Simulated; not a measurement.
Consider the atomization: `CC(=C=O)CCl` → 4 C• + Cl• + 5 H• + O•.

Isolated molecules relaxed with PBE0-D4/def2-TZVP; ΔE leaves out vibrations. CBS: MP2 limit from def2 TZ/QZ plus the TZ coupled-cluster correction, frozen cores. This one scheme is used for every species, atoms too. DFT in def2-TZVPP. B3LYP here is the variant with VWN-RPA as its local correlation; programs differ in this. Open shells (•) are unrestricted, without spin–orbit coupling. Spin–orbit coupling would lower the free atoms: a little for C, Cl, O. One conformer a species, not always the lowest.

```tsv
level	ΔE (eV)	difference from CCSD(T)/CBS
PBE0-D4	48.39	0.76
ωB97X-V	47.81	0.18
PBE	49.43	1.80
B3LYP	47.40	-0.23
HF/def2-TZVPP	34.16	-13.47
CCSD/def2-TZVPP	45.49	-2.14
CCSD(T)/def2-TZVPP	46.43	-1.20
MP2/def2-QZVPP	48.50	0.87
HF/CBS(def2)	34.22	-13.41
MP2/CBS(def2)	49.00	1.37
CCSD(T)/CBS	47.63	0
```

Largest T1 diagnostic among the species: 0.013.

The D4 term adds +0.39 eV with B3LYP and +0.21 eV with PBE0; it sums over pairs of atoms, weighted by their polarisabilities, and B3LYP, whose exchange is more repulsive, gets the larger term. In def2-TZVPP, CCSD(T) changes the Hartree–Fock value by +12.27 eV (the triples alone add +0.94 eV) and MP2 changes it by +13.63 eV; breaking electron pairs costs correlation energy, which Hartree–Fock lacks.

For atomizations the MP2-based limit and the directly extrapolated one differ by several kJ/mol either way, and by 10 to 25 for some Ge, Se and Sn compounds, so smaller differences from it don't rank the levels.

Wall-clock times of runs on species here (11 atoms): PBE0-D4/def2-TZVPP single point, 3.3 s; wB97X-V/def2-TZVPP single point, 8.5 s; PBE0-D4/def2-TZVP relaxation, 31 s; MP2/def2-QZVPP single point, 33 s; CCSD(T)/def2-TZVPP single point, 4.4 min. They ran on 4 threads of Arm Neoverse V1. The hosts were shared, so the times are rough. The program was a development build.
